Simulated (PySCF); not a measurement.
Deprotonation sites of propionaldehyde

Parent: `CCC=O` (C3H6O). Optimised structure (Å), atoms numbered from 1:
```
C    -1.0516    0.5446   -0.0405
C    -0.0088   -0.5484   -0.1599
C     1.3852   -0.1311    0.2075
O     1.7049    0.9749    0.5576
H    -2.0425    0.1775   -0.3437
H    -0.7945    1.4069   -0.6725
H    -1.1221    0.9127    0.9933
H    -0.2519   -1.4257    0.4686
H     0.0475   -0.9572   -1.1866
H     2.1546   -0.9441    0.1339
```

Energies: ωB97X-D3(BJ)/ma-def2-TZVP (PySCF, density fitting, integration grid level 2) on PBE0-D3(BJ)/ma-def2-SVP structures. ωB97X-D3(BJ) is ωB97X-V with D3(BJ) in place of VV10. Zero-point and thermal terms (298.15 K, 1 bar) come from unscaled PBE0-D3(BJ)/ma-def2-SVP harmonic frequencies, with soft modes damped to free rotors in the entropy.

```tsv
site	product	ΔH(acid) / kJ/mol	ΔG(acid) / kJ/mol	gas share	above best in water / kJ/mol
C2 (carbon α to the carbonyl-type group)	C[CH-]C=O	1547	1515	> 99.9 %	0.0
C3 (carbonyl-type carbon)	CC[C-]=O	1666	1633	< 0.1 %	109.0
```

ΔH and ΔG refer to AH → A⁻ + H⁺ in the gas phase. Shares are Boltzmann weights among the listed products; an error of 10 kJ/mol changes a ratio about 56-fold. Sites whose products fell apart, merged with another or lost in a GFN2-xTB screen aren't listed. Values in solvent are IEF-PCM free energies relative to the most favourable product.

Among these, C2 (carbon α to the carbonyl-type group) wins by 118 kJ/mol in gas-phase free energy over C3.

In water the product from C2 is solvated 241 kJ/mol more strongly than the parent (electrostatics only).

Vertical detachment energies of the anions: `C[CH-]C=O` 1.66 eV, `CC[C-]=O` 0.59 eV.

Measured values (NIST Chemistry WebBook, evaluated or the median of agreeing entries): deprotonation enthalpy (ΔH) 1530 kJ/mol (computed 1547, difference 17); gas-phase acidity (ΔG) 1502 kJ/mol (computed 1515, difference 13). These are compared with the most favourable site that keeps the skeleton.

Caveats: C1 is not listed: the run failed or kept an imaginary mode, or the ion rearranged or equalled another.

The PySCF run behind this (10 atoms in its input) needed 4.4 min of wall time on one thread of Intel Xeon 6975P-C, with a peak memory of 0.65 GiB. The host was shared with other jobs, which can slow a run.
